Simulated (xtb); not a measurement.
F4Si, triplet, at the geometry of the source list (a higher spin typed on purpose: for a closed-shell molecule this is an excited state); GFN2-xTB run with xtb.

Here is a job for xtb.
```
$ xtb mol.xyz --gfn 2 --uhf 2 --etemp 3000 --json

# file mol.xyz
5

F      1.53530000    -0.16180000     0.26350000
Si     0.00000000    -0.00000000     0.00000000
F     -0.31020000     1.48660000    -0.38270000
F     -0.79490000    -0.38270000     1.29400000
F     -0.43020000    -0.94220000    -1.17480000
```

Question: Predict the main parts of the log of this xtb run.

Answer: 
```
   ID    Z sym.   atoms
    1    9 F      1, 3-5
    2   14 Si     2

           -------------------------------------------------
          |                Calculation Setup                |
           -------------------------------------------------

           -------------------------------------------------
          |                 G F N 2 - x T B                 |
           -------------------------------------------------

          ...................................................
          :                      SETUP                      :
          :.................................................:
          :  # basis functions                  26          :
          :  # atomic orbitals                  25          :
          :  # shells                           11          :
          :  # electrons                        32          :
          :  max. iterations                   250          :
          :  Hamiltonian                  GFN2-xTB          :
          :  restarted?                      false          :
          :  GBSA solvation                  false          :
          :  PC potential                    false          :
          :  electronic temp.         3000.0000000     K    :
          :  accuracy                    1.0000000          :
          :  -> integral cutoff          0.2500000E+02      :
          :  -> integral neglect         0.1000000E-07      :
          :  -> SCF convergence          0.1000000E-05 Eh   :
          :  -> wf. convergence          0.1000000E-03 e    :
          :  Broyden damping             0.4000000          :
          :  net charge                          0          :
          :  unpaired electrons                  2          :
          ...................................................

 iter      E             dE          RMSdq      gap      omega  full diag
   1    -20.5734795 -0.205735E+02  0.689E+00    0.00       0.0  T
   2    -20.5738710 -0.391499E-03  0.394E+00    0.00       1.0  T
   3    -20.5721683  0.170271E-02  0.751E-01    0.00       1.0  T
   4    -20.5749466 -0.277827E-02  0.344E-01    0.00       1.0  T
   5    -20.5753376 -0.390987E-03  0.973E-02    0.00       1.0  T
   6    -20.5753784 -0.408462E-04  0.698E-02    0.00       1.0  T
   7    -20.5754150 -0.365082E-04  0.147E-02    0.00       3.1  T
   8    -20.5754157 -0.786539E-06  0.746E-03    0.00       6.0  T
   9    -20.5754159 -0.178705E-06  0.468E-03    0.00       9.6  T
  10    -20.5754160 -0.119073E-06  0.745E-04    0.00      60.0  T
  11    -20.5754160  0.319329E-08  0.104E-03    0.00      42.9  T
  12    -20.5754160 -0.427498E-08  0.511E-04    0.00      87.6  T

   *** convergence criteria satisfied after 12 iterations ***

 transition dipole moment (au) for excitation:          16          17
     X       Y       Z
  -0.1075  -0.1504  -0.2718  total (au/Debye):    0.329   0.836
 dE (eV)             :   12.454
 oscillator strength :  0.46633E-01

         :::::::::::::::::::::::::::::::::::::::::::::::::::::
         ::                     SUMMARY                     ::
         :::::::::::::::::::::::::::::::::::::::::::::::::::::
         :: total energy             -20.507795172425 Eh    ::
         :: gradient norm              0.172839554758 Eh/a0 ::
         :: HOMO-LUMO gap              0.000279546018 eV    ::
         ::.................................................::
         :: SCC energy               -20.575415855707 Eh    ::
         :: -> isotropic ES            0.019539639212 Eh    ::
         :: -> anisotropic ES          0.000648180842 Eh    ::
         :: -> anisotropic XC         -0.007532122531 Eh    ::
         :: -> dispersion             -0.002114695741 Eh    ::
         :: repulsion energy           0.067620683282 Eh    ::
         :: add. restraining           0.000000000000 Eh    ::
         :: total charge               0.000000000000 e     ::
         :::::::::::::::::::::::::::::::::::::::::::::::::::::

           -------------------------------------------------
          |                Property Printout                |
           -------------------------------------------------

    * Orbital Energies and Occupations

         #    Occupation            Energy/Eh            Energy/eV
      -------------------------------------------------------------
         1        2.0000           -0.9720458             -26.4507
       ...           ...                  ...                  ...
         5        2.0000           -0.6644286             -18.0800
         6        1.9920           -0.5921966             -16.1145
         7        1.9920           -0.5921965             -16.1145
         8        1.9920           -0.5921962             -16.1145
         9        1.9426           -0.5730104             -15.5924
        10        1.9426           -0.5730100             -15.5924
        11        1.8680           -0.5643164             -15.3558
        12        1.8680           -0.5643161             -15.3558
        13        1.8680           -0.5643156             -15.3558
        14        1.8449           -0.5625243             -15.3071
        15        1.8449           -0.5625236             -15.3070
        16        1.8449           -0.5625233             -15.3070
        17        0.3336           -0.1048468              -2.8530 (HOMO)
        18        0.3333           -0.1048365              -2.8527 (LUMO)
        19        0.3331           -0.1048289              -2.8525
        20                          0.0577483               1.5714
        21                          0.0577539               1.5716
        22                          0.3214610               8.7474
        23                          1.0138267              27.5876
        24                          1.0139900              27.5921
        25                          1.0140533              27.5938
      -------------------------------------------------------------
                  HL-Gap            0.0000103 Eh            0.0003 eV
             Fermi-level           -0.3289210 Eh           -8.9504 eV

     #   Z          covCN         q      C6AA      α(0)
     1   9 F        0.705    -0.110    10.356     3.800
     2  14 Si       2.822     0.440   176.667    29.172
     3   9 F        0.705    -0.110    10.356     3.800
     4   9 F        0.705    -0.110    10.356     3.800
     5   9 F        0.705    -0.110    10.356     3.800

 Mol. C6AA /au·bohr⁶  :        634.627903
 Mol. C8AA /au·bohr⁸  :      25696.276306
 Mol. α(0) /au        :         44.372193

Wiberg/Mayer (AO) data.
largest (>0.10) Wiberg bond orders for each atom

 ---------------------------------------------------------------------------
     #   Z sym  total        # sym  WBO       # sym  WBO       # sym  WBO
 ---------------------------------------------------------------------------
     1   9 F    0.981 --     2 Si   0.893
     2  14 Si   3.573 --     3 F    0.893     4 F    0.893     1 F    0.893
                             5 F    0.893
     3   9 F    0.981 --     2 Si   0.893
     4   9 F    0.981 --     2 Si   0.893
     5   9 F    0.981 --     2 Si   0.893
 ---------------------------------------------------------------------------

Topologies differ in total number of bonds
Writing topology from bond orders to xtbtopo.mol

molecular dipole:
                 x           y           z       tot (Debye)
 q only:       -0.000       0.000       0.000
   full:        0.000      -0.000       0.000       0.001
molecular quadrupole (traceless):
                xx          xy          yy          xz          yz          zz
 q only:        0.000       0.000      -0.000      -0.000      -0.000      -0.000
  q+dip:        0.000       0.000      -0.000      -0.000      -0.000      -0.000
   full:       -0.000      -0.000       0.001       0.000       0.000      -0.000

           -------------------------------------------------
          | TOTAL ENERGY              -20.507795172425 Eh   |
          | GRADIENT NORM               0.172839554758 Eh/α |
          | HOMO-LUMO GAP               0.000279546018 eV   |
           -------------------------------------------------

normal termination of xtb
```
